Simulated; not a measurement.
Reactions of C$_{4}$H$_{5}$F, SMILES `C=CC=CF`.

Computed with an electronic-structure code on PBE0-D4/def2-TZVP structures; ΔE is electronic, products minus reactants. CCSD(T)/CBS adds triple-zeta CCSD(T) − MP2 to the extrapolated MP2 energy (def2 sets, frozen cores). This one scheme is used for every species, atoms too. Double bonds are as drawn, so ΔE can hold a change between cis and trans. DFT in def2-TZVPP. No spin–orbit coupling; open shells (•) take unrestricted orbitals. Spin–orbit coupling would lower the free atoms: a little for C, F. One conformer a species, not always the lowest.

| reaction | PBE0-D4 (eV) | MP2/CBS(def2) (eV) | B2PLYP (eV) | HF/CBS(def2) (eV) |
| --- | --- | --- | --- | --- |
| `C=C/C=C\F` → `C#CCCF` | 0.82 | 0.55 | 0.70 | 0.64 |
| `C=C/C=C\F` + H₂ → `C=CC=C` + H–F | -0.91 | -1.09 | -0.94 | -1.03 |
| `C=C/C=C\F` + `CCCO` → `C=COCCC` + `C=CF` | 0.33 | 0.37 | 0.32 | 0.29 |
| `C=C/C=C\F` → `CC#CCF` | 0.66 | 0.46 | 0.57 | 0.54 |
| `C=C/C=C\F` + HCl → `F/C=C/Cl` + ethylene | 0.71 | 0.73 | 0.69 | 0.66 |
| `C=C/C=C\F` → 4 C• + F• + 5 H• | 44.75 | 45.12 | 43.97 | 32.60 |
| `C=C/C=C\F` → `C=C=C(C)F` | 0.57 | 0.64 | 0.60 | 0.68 |
| `C=C/C=C\F` + `CCS` → `C=CSCC` + `C=CF` | 0.19 | 0.15 | 0.22 | 0.34 |
| `C=C/C=C\F` + H₂O → `C=C/C=C\O` + H–F | -0.16 | -0.20 | -0.11 | -0.02 |
| `C=C/C=C\F` + NH₃ → `N/C=C\F` + ethylene | 0.47 | 0.54 | 0.46 | 0.39 |

(1) Give the CCSD(T)/CBS values in the same order. (Best estimate.)

Largest T1 diagnostic: 0.012, for `C=C/C=C\O`.

Results:

(1) Computed: 0.67, -1.04, 0.34, 0.60, 0.69, 44.18, 0.62, 0.18, -0.14, 0.49 eV.

Wall times of runs on species here (2 to 16 atoms): PBE0-D4/def2-TZVPP single point (19 runs), 0.05 to 7 s each on 2 to 4 threads, plus one NVIDIA H100 GPU for 2 of the runs; PBE0-D4/def2-TZVP vibrational analysis (15 runs), 0.15 s to 4.5 min each on 2 to 4 threads. They ran on various AMD EPYC, Arm Neoverse and Intel Xeon processors (where recorded). Some hosts and some GPUs were shared, so the times are rough. The program was a development build.
